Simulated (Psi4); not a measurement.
# UB3LYP/cc-pVDZ (sweep point 3) run of BH2O (SMILES B[O])

Aim: the vertical doublet–quartet gap of BH2O at UB3LYP/cc-pVDZ (sweep point 3), from 2 runs. 

The calculation is run with Psi4 1.11.

4 further runs of the same task are left out: 4 set aside as unsound or not needed.

**1. Starting point**

BH2O has 4 atoms, charge 0, and is taken as a doublet. As SMILES, `B[O]`. The shape is that of a PBE0-D4/def2-TZVP optimisation.

Bond lengths: B1–O2 1.281 Å, B1–H3 1.211 Å, B1–H4 1.211 Å. Angles: O2–B1–H3 119.9°, O2–B1–H4 119.9°, H3–B1–H4 120.2°.

**2. A single-point energy at UB3LYP/cc-pVDZ (sweep point 3)**

Contents of job.inp:

```
memory 1.6 GB

molecule geom {
  0 2
  B     -0.001100    -0.010300    -0.015100
  O      1.025300    -0.340800     0.676900
  H     -1.052600    -0.587700     0.151600
  H      0.083900     0.878500    -0.833600
  symmetry c1
}

set basis cc-pVDZ
set reference uks
set puream true
set scf_type pk
set dft_radial_points 35
set dft_spherical_points 110
set maxiter 150

E, wfn = energy('b3lyp', return_wfn=True)
```

Launch:

```console
$ psi4 job.inp job.out -n 1
```

job.out:

```text
[...]
  Running in c1 symmetry.
[...]
  Nuclear repulsion =   25.066185915136671
[...]
  Multiplicity = 2
[...]
  Nalpha       = 8
  Nbeta        = 7
[...]
    Number of basis functions: 38
[...]
   @UKS iter   1:  -101.13080044576907   -4.95895e-01   1.33482e-02 ADIIS/DIIS
[...]
   @UKS iter   9:  -101.25388668823675   -1.67664e-08   5.48595e-07 DIIS
[...]
   @S^2 Observed:                7.575601614E-01
[...]
    Orbital Energies [Eh]
    ---------------------
    Alpha Occupied:
       1A    -19.206578     2A     -6.787145     3A     -1.032003
       4A     -0.517706     5A     -0.467161     6A     -0.427703
       7A     -0.388027     8A     -0.324902
    Alpha Virtual:
       9A     -0.016032    10A      0.109341    11A      0.127625
      12A      0.204830    13A      0.234473    14A      0.301227
      15A      0.301566    16A      0.513543    17A      0.564846
      18A      0.604363    19A      0.630344    20A      0.812603
      21A      0.826852    22A      0.983752    23A      0.997514
      24A      1.044182    25A      1.152737    26A      1.287005
[...]
  @UKS Final Energy:  -101.25388668823675
   => Energetics <=
    Nuclear Repulsion Energy =             25.0661859151366713
    One-Electron Energy =                -187.1002137123086584
    Two-Electron Energy =                  71.5730548881469986
    DFT Exchange-Correlation Energy =     -10.7929137792117746
    Empirical Dispersion Energy =           0.0000000000000000
    VV10 Nonlocal Energy =                  0.0000000000000000
    Total Energy =                       -101.2538866882367472
[...]
 Multipole Moments:
 ------------------------------------------------------------------------------------
     Multipole            Electronic (a.u.)      Nuclear  (a.u.)        Total (a.u.)
 ------------------------------------------------------------------------------------
 L = 1.  Multiply by 2.5417464519 to convert [e a0] to [Debye]
 Dipole X            :          0.9786915           -1.3939566           -0.4152651
 Dipole Y            :         -0.3153245            0.4490229            0.1336984
 Dipole Z            :          0.6600185           -0.9399742           -0.2799558
 Magnitude           :                                                    0.5183586
[...]
```

It took 2.2 s on 1 thread of AMD EPYC 7R43 (Zen 3), shared host; peak memory 0.23 GiB.

**3. The quartet**

Contents of input.dat:

```
memory 1600 MB

molecule m {
  0 4
  B     -0.001100    -0.010300    -0.015100
  O      1.025300    -0.340800     0.676900
  H     -1.052600    -0.587700     0.151600
  H      0.083900     0.878500    -0.833600
  units angstrom
  symmetry c1
}

set basis cc-pVDZ
set reference uks
set puream true
set scf_type pk
set dft_radial_points 35
set dft_spherical_points 110
set maxiter 150

e, wfn = energy('b3lyp', return_wfn=True)
```

Launch:

```console
$ psi4 -n 1 input.dat output.dat
```

output.dat:

```text
[...]
  Running in c1 symmetry.
[...]
  Nuclear repulsion =   25.066185915136671
[...]
  Multiplicity = 4
[...]
  Nalpha       = 9
  Nbeta        = 6
[...]
    Number of basis functions: 38
[...]
   @UKS iter   1:  -100.94687708739249   -3.11972e-01   7.46803e-03 ADIIS/DIIS
[...]
   @UKS iter   8:  -101.00536133072177   -3.62959e-09   2.91196e-07 DIIS
[...]
   @S^2 Observed:                3.757005657E+00
[...]
    Orbital Energies [Eh]
    ---------------------
    Alpha Occupied:
       1A    -19.297040     2A     -6.767565     3A     -1.126547
       4A     -0.565852     5A     -0.530333     6A     -0.510818
       7A     -0.468693     8A     -0.353875     9A     -0.125459
    Alpha Virtual:
      10A      0.101702    11A      0.108898    12A      0.194781
      13A      0.226430    14A      0.272371    15A      0.293377
      16A      0.492280    17A      0.548476    18A      0.586919
      19A      0.606755    20A      0.772018    21A      0.781924
      22A      0.894895    23A      0.971564    24A      1.006175
      25A      1.138348    26A      1.249837    27A      1.517015
[...]
  @UKS Final Energy:  -101.00536133072177
   => Energetics <=
    Nuclear Repulsion Energy =             25.0661859151366713
    One-Electron Energy =                -186.2655612126069968
    Two-Electron Energy =                  70.9665852321484039
    DFT Exchange-Correlation Energy =     -10.7725712653998329
    Empirical Dispersion Energy =           0.0000000000000000
    VV10 Nonlocal Energy =                  0.0000000000000000
    Total Energy =                       -101.0053613307217688
[...]
 Multipole Moments:
 ------------------------------------------------------------------------------------
     Multipole            Electronic (a.u.)      Nuclear  (a.u.)        Total (a.u.)
 ------------------------------------------------------------------------------------
 L = 1.  Multiply by 2.5417464519 to convert [e a0] to [Debye]
 Dipole X            :          1.5040726           -1.3939566            0.1101159
 Dipole Y            :         -0.4844072            0.4490229           -0.0353842
 Dipole Z            :          1.0141424           -0.9399742            0.0741682
 Magnitude           :                                                    0.1373990
[...]
```

Wall time 2 s (1 thread of AMD EPYC 7R43 (Zen 3), shared host); peak memory 0.23 GiB.

**4. Summary of results**

At UB3LYP/cc-pVDZ (sweep point 3):

| quantity | value |
| --- | --- |
| doublet: total energy | -101.25389 Eh |
| doublet: dipole moment | 1.32 D |
| doublet: HOMO energy (highest over α and β) | -8.84 eV |
| doublet: LUMO energy (lowest over α and β) | -4.68 eV |
| doublet: ⟨S²⟩ | 0.758 |
| quartet: total energy | -101.00536 Eh |
| quartet: dipole moment | 0.35 D |
| quartet: HOMO energy (highest over α and β) | -3.41 eV |
| quartet: ⟨S²⟩ | 3.757 |
| vertical energy of the quartet above the doublet | 6.763 eV |

What this shows: At this shape the quartet lies 6.76 eV (156 kcal/mol) above the doublet.
